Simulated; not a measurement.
For cubic perovskite KNbO3 (cubic high-temperature phase), PBE (plane waves, PAW) gives:

| Property | Value |
|---|---|
| lattice parameter a | 4.026 Å |
| bulk modulus B0 | 176 GPa |
| band gap at the measured cell | 1.54 eV |
| elastic constant C11 | 380 GPa |
| elastic constant C44 | 92.9 GPa |
| Voigt–Reuss–Hill shear modulus | 114 GPa |

Q: What does r²SCAN (PAW) give for the same quantities?

A: 
- lattice constant a: 3.996 Å (decreases by 0.7 %)
- bulk modulus: 195 GPa (goes up by 11 %)
- band gap at the measured cell: 1.90 eV (increases by 0.36 eV)
- elastic constant C11: 424 GPa (goes up by 12 %)
- elastic constant C44: 101 GPa (grows by 8.7 %)
- Voigt–Reuss–Hill shear modulus: 125 GPa (goes up by 9.6 %)

Changes are worked out from the printed values.

Unless a cell is named, each level is at its own relaxed cell (PBE 13.06, r²SCAN 12.76 Å³/atom).

Levels without +SOC have no spin–orbit coupling; where heavier elements are present it shifts gaps, mostly down, and can invert bands. Density-functional gaps are differences of (generalised) Kohn–Sham levels.

Caveats: the relaxation could not lower the start's symmetry, so the cell can be a saddle point above a distorted one (PBE, r²SCAN). The program's density-functional and Hartree–Fock values are scalar-relativistic unless marked +SOC, with PAW data made under PBE.
